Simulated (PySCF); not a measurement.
# Structure from 2D NMR

Compound of formula C₈H₁₁N. Correlations simulated from computed shifts and the bond graph:

HSQC (one-bond C–H):
```tsv
δH	δC
6.93	134.1
6.48	120.9
6.16	115.2
2.80	42.1
```

COSY cross peaks (H two or three bonds apart, from the bond graph; peaks can be absent where the dihedral angle is near 90°):
```tsv
δH	δH
6.93	6.48
6.93	6.16
```

HMBC (two and three bonds, from the bond graph):
```tsv
δH	δC
6.93	153.2, 134.1, 120.9, 115.2
6.48	134.1, 115.2
6.16	153.2, 134.1, 120.9, 115.2
2.80	153.2, 42.1
```

Carbons without hydrogens: δ 153.2.

[PySCF 2.14: structure optimised with PBE0-D3(BJ)/def2-SVP; shielding tensors at WP04/pcSseg-1 (GIAO); single conformer; one averaged value for each set of equivalent atoms; relativity neglected; no solvent]

References, each an isolated molecule treated in the same way: TMS for 1H and 13C.

Exchangeable hydrogens are left out of these lists.

Q: Work out the connectivity.

A: SMILES CN(C)C1=CC=CC=C1.

Structure with atom numbers: `[CH3:1][N:2]([CH3:3])[c:4]1[cH:5][cH:6][cH:7][cH:8][cH:9]1`. Each H is labelled by its parent atom.

1. δC 153.2 is C4, an aromatic carbon bearing nitrogen.
2. δC 134.1 is C6/C8, an aromatic CH (δH 6.93).
3. δC 120.9 is C7, an aromatic CH (δH 6.48).
4. δC 115.2 is C5/C9, an aromatic CH (δH 6.16).
5. δC 42.1 is C1/C3, a methyl carbon bonded to N (δH 2.80).
6. HMBC from δH 6.93 reaches the proton-free carbon C4.
7. HMBC from δH 6.16 reaches the proton-free carbon C4.
8. HMBC from δH 2.80 reaches the proton-free carbon C4.
9. COSY links 6.93–6.48, 6.93–6.16.

The shifts were computed for this structure.

Shifts are as computed. Against solution values, carbons near 30 ppm lie about +3 ppm off and those near 130 ppm about +5 ppm. Of 1211 compounds with measured shifts, 218 miss one by over three times the rms of a fit or turn the order of signals round; such compounds aren't used in these exercises.

Run time: the WP04/pcSseg-1 NMR shielding run behind this (20 atoms in its input) took 31 s of wall time on one thread (processor not recorded).
